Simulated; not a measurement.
Molecule: C4H12OSi, charge 0, multiplicity 1. SMILES: CO[Si](C)(C)C
Structure (B3LYP-D3(BJ)/def2-TZVP minimum search):
```xyz
18

Si     0.2560     0.2742    -0.0278
C     -0.2847     1.1092     1.5617
C      1.6991    -0.8675     0.3327
C      0.7084     1.5351    -1.3257
O     -1.0038    -0.5867    -0.6767
C     -1.6632    -1.6531    -0.0259
H     -1.1417     1.7643     1.3902
H      0.5242     1.7176     1.9739
H     -0.5665     0.3810     2.3259
H      2.5523    -0.3033     0.7175
H      2.0232    -1.3893    -0.5704
H      1.4422    -1.6206     1.0815
H      1.5392     2.1608    -0.9909
H      1.0070     1.0472    -2.2557
H     -0.1382     2.1884    -1.5462
H     -2.1298    -1.3286     0.9106
H     -2.4457    -2.0275    -0.6868
H     -0.9769    -2.4774     0.1964
```


Quantity: enthalpy of formation at 298 K (from the atomisation energy, B3LYP-D3(BJ)/def2-TZVP harmonic zero-point and thermal terms from the program, and the atoms' enthalpies of formation in the G2/97 table, which holds older values for B and Si; no spin-orbit terms, and no core term in the frozen-core levels), in kJ/mol. Valence correlation only, unless marked. UHF or UKS for open shells. Spin-orbit coupling is left out. Non-relativistic. The coupled-cluster limit lacks core correlation, which all-electron functionals hold. Basis-set limits of correlation are two-point, X^-3; Hartree-Fock from the larger set. The bracket is a focal-point correction in the basis named.

```tsv
level	program	enthalpy of formation at 298 K (kJ/mol)
PBE/def2-TZVPD	unnamed code	-482.2
```

Predict the RI-MP2/CBS(cc-pV(T+d)Z,cc-pV(Q+d)Z)+[CCSD(T)-MP2]/cc-pV(D+d)Z result.

-463.4 kJ/mol
